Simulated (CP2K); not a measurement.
**PM3 run of SiNH2Cl (SMILES N[Si]Cl)**

What is the vertical ionisation energy of SiNH2Cl at PM3? 

The calculation is run with CP2K 2026.2.

3 further runs of the same task are left out: 1 that didn't finish, 2 set aside as unsound or not needed.

### 1 Starting point

SiNH2Cl has 5 atoms, charge 0, and is taken as a singlet. As SMILES, `N[Si]Cl`. The shape is that of a PBE0-D4/def2-TZVP optimisation. This is one conformer, not always the lowest.

Bond lengths: N1–Si2 1.701 Å, Si2–Cl3 2.104 Å, N1–H4 1.009 Å, N1–H5 1.010 Å. Angles: N1–Si2–Cl3 98.2°, Si2–N1–H4 121.0°, Si2–N1–H5 126.0°, H4–N1–H5 113.0°.

### 2 The energy at PM3

The input, molecule.xyz:

```xyz
5

N     -0.148200     0.583400    -0.233900
Si    -0.116200    -0.341800     1.192600
Cl     0.649000    -2.124500     0.377300
H     -0.473300     1.538600    -0.227400
H      0.138600     0.270600    -1.150000
```

The input, mol.inp:

```
&GLOBAL
   PROJECT_NAME mol
   RUN_TYPE ENERGY
   PRINT_LEVEL MEDIUM
&END GLOBAL

&FORCE_EVAL
   METHOD Quickstep
   &DFT
      &QS
         METHOD PM3
         EPS_DEFAULT 1.0E-10
         &SE
            &COULOMB
               CUTOFF [angstrom] 50
               RC_RANGE [angstrom] 0
            &END COULOMB
            &EXCHANGE
               CUTOFF [angstrom] 50
               RC_RANGE [angstrom] 0
            &END EXCHANGE
         &END SE
      &END QS
      &POISSON
         PERIODIC NONE
         POISSON_SOLVER ANALYTIC
      &END POISSON
      &SCF
         SCF_GUESS ATOMIC
         EPS_SCF 1.0E-07
         MAX_SCF 40
         &OT
            MINIMIZER DIIS
            PRECONDITIONER FULL_ALL
         &END OT
         &OUTER_SCF
            EPS_SCF 1.0E-07
            MAX_SCF 5
         &END OUTER_SCF
      &END SCF
      &PRINT
         &MOMENTS
            PERIODIC F
            REFERENCE COM
            MAX_MOMENT 1
         &END MOMENTS
         &MO_CUBES
            NLUMO 5
            NHOMO -1
            WRITE_CUBE F
         &END MO_CUBES
         &HIRSHFELD OFF
         &END HIRSHFELD
      &END PRINT
   &END DFT
   # atoms, cell and kinds
   &SUBSYS
      # vacuum box
      &CELL
         ABC 9.1 11.7 10.3
         PERIODIC NONE
      &END CELL
      &TOPOLOGY
         COORD_FILE_NAME molecule.xyz
         COORD_FILE_FORMAT XYZ
         &CENTER_COORDINATES
         &END CENTER_COORDINATES
      &END TOPOLOGY
   &END SUBSYS
&END FORCE_EVAL
```

Started as:

```sh
$ OMP_NUM_THREADS=1 cp2k.psmp -i mol.inp > mol.out 2>&1
```

Output:

```text
CP2K| version string:                                       CP2K version 2026.2
[...]
 GLOBAL| Method name                                                        CP2K
[...]
 GLOBAL| Run type                                                         ENERGY
[...]
                             - Atoms:                                          5
[...]
                             - Spherical basis functions:                     14
[...]
 Number of electrons:                                                         18
[...]
     1 OT DIIS     0.15E+00    0.0     0.33039179       -19.5999248793 -1.96E+01
[...]
    38 OT DIIS     0.15E+00    0.0     0.00000009       -21.4484835639 -2.10E-13
  *** SCF run converged in    38 steps ***
  Core-core repulsion energy [eV]:                            633.38367197125547
  Core Hamiltonian energy [eV]:                              -894.25392663954733
  Two-electron integral energy [eV]:                         -645.54532945962205
  Electronic energy [eV]:                                   -1217.02659136935836
  Total energy [eV]:                                         -583.64291939810278
  Atomic reference energy [eV]:                               582.11979581936646
  Heat of formation [kcal/mol]:                               -35.12406692421573
[...]
 SE_DIPOLE| Moment [Debye]          0.76301282      -3.28371845       1.77398737
 SE_DIPOLE| Derivative [a.u.]       0.00000000       0.00000000       0.00000000
 *** WARNING in qs_scf_post_se.F:140 :: Printing of MO cube files not ***
 *** implemented for Semi-Empirical method.                           ***
 ENERGY| Total FORCE_EVAL ( QS ) energy [hartree]            -21.448483563891962
[...]
```

Run time: 1.5 s. Hardware: 1 thread of AMD EPYC 7R43 (Zen 3), shared host; peak memory 0.18 GiB.

### 3 The doublet cation

molecule.xyz is that of step 2.

The input, calc.inp:

```
&GLOBAL
    PROJECT_NAME calc
    RUN_TYPE ENERGY
    PRINT_LEVEL MEDIUM
&END GLOBAL

&FORCE_EVAL
    METHOD Quickstep
    &DFT
        CHARGE 1
        MULTIPLICITY 2
        UKS T
        &QS
            METHOD PM3
            EPS_DEFAULT 1.0E-10
            &SE
                &COULOMB
                    CUTOFF [angstrom] 50
                    RC_RANGE [angstrom] 0
                &END COULOMB
                &EXCHANGE
                    CUTOFF [angstrom] 50
                    RC_RANGE [angstrom] 0
                &END EXCHANGE
            &END SE
        &END QS
        &POISSON
            PERIODIC NONE
            POISSON_SOLVER ANALYTIC
        &END POISSON
        &SCF
            SCF_GUESS ATOMIC
            EPS_SCF 1.0E-07
            MAX_SCF 80
            &DIAGONALIZATION
                ALGORITHM STANDARD
            &END DIAGONALIZATION
            &MIXING
                METHOD DIRECT_P_MIXING
                ALPHA 0.4
            &END MIXING
        &END SCF
        &PRINT
            &MOMENTS
                PERIODIC F
                REFERENCE COM
                MAX_MOMENT 1
            &END MOMENTS
            &MO ON
                ENERGIES T
                OCCUPATION_NUMBERS T
                NDIGITS 6
                &EACH
                    QS_SCF 0
                &END EACH
                ADD_LAST NUMERIC
            &END MO
            &HIRSHFELD OFF
            &END HIRSHFELD
        &END PRINT
    &END DFT
    &SUBSYS
        &CELL
            ABC [angstrom] 9.1 11.7 10.3
            PERIODIC NONE
        &END CELL
        &TOPOLOGY
            COORD_FILE_NAME molecule.xyz
            COORD_FILE_FORMAT XYZ
            &CENTER_COORDINATES
            &END CENTER_COORDINATES
        &END TOPOLOGY
    &END SUBSYS
&END FORCE_EVAL
```

Started as:

```sh
$ OMP_NUM_THREADS=1 cp2k.psmp -i calc.inp -o calc.out
```

Output:

```text
CP2K| version string:                                       CP2K version 2026.2
[...]
 GLOBAL| Method name                                                        CP2K
[...]
 GLOBAL| Run type                                                         ENERGY
[...]
                             - Atoms:                                          5
[...]
                             - Spherical basis functions:                     14
[...]
 Number of electrons:                                                          9
[...]
     1 P_Mix/Diag. 0.40E+00    0.0     0.48953783       -17.9319103348 -1.79E+01
[...]
    41 DIIS/Diag.  0.81E-07    0.0     0.00000009       -21.1394094192 -4.26E-14
  *** SCF run converged in    41 steps ***
  Core-core repulsion energy [eV]:                            633.38367197125547
  Core Hamiltonian energy [eV]:                              -862.97125302662675
  Two-electron integral energy [eV]:                         -691.29000630278381
  Electronic energy [eV]:                                   -1208.61625617801860
  Total energy [eV]:                                         -575.23258420676314
  Atomic reference energy [eV]:                               582.11979581936646
  Heat of formation [kcal/mol]:                               158.82288540435673
[...]
 SE_DIPOLE| Moment [Debye]          2.18822529      -5.44448653      -1.73572296
 SE_DIPOLE| Derivative [a.u.]       0.00000000       0.00000000       0.00000000
 ENERGY| Total FORCE_EVAL ( QS ) energy [hartree]            -21.139409419200373
[...]
```

It took 1.1 s on 1 thread of AMD EPYC 7R43 (Zen 3), shared host; peak memory 0.18 GiB.

### 4 What came out

At PM3:

| quantity | value |
| --- | --- |
| singlet SiNH2Cl: total energy | -21.44848 Eh |
| singlet SiNH2Cl: dipole moment | 3.81 D |
| singlet SiNH2Cl: heat of formation | -35.1 kcal/mol |
| doublet cation: total energy | -21.13941 Eh |
| doublet cation: HOMO energy (highest over α and β) | -14.31 eV |
| doublet cation: heat of formation | 158.8 kcal/mol |
| vertical ionisation energy (to the doublet cation) | 8.410 eV |

The vertical ionisation energy comes to 8.41 eV (194 kcal/mol).
